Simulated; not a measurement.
## hcp Sc: surface energy of the (10-10) face by level of theory

No measured value is used here.

### Question
Put these levels in order of the surface energy of the (10-10) face that they give for hcp Sc, smallest first: LDA, PBE, PBEsol.

### Answer
PBE (1.21 J/m²), PBEsol (1.32 J/m²), LDA (1.39 J/m²)

Computed faces are unreconstructed. Each level is taken at its own relaxed cell. The program's density-functional and Hartree–Fock values are scalar-relativistic unless marked +SOC, with PAW data made under PBE.
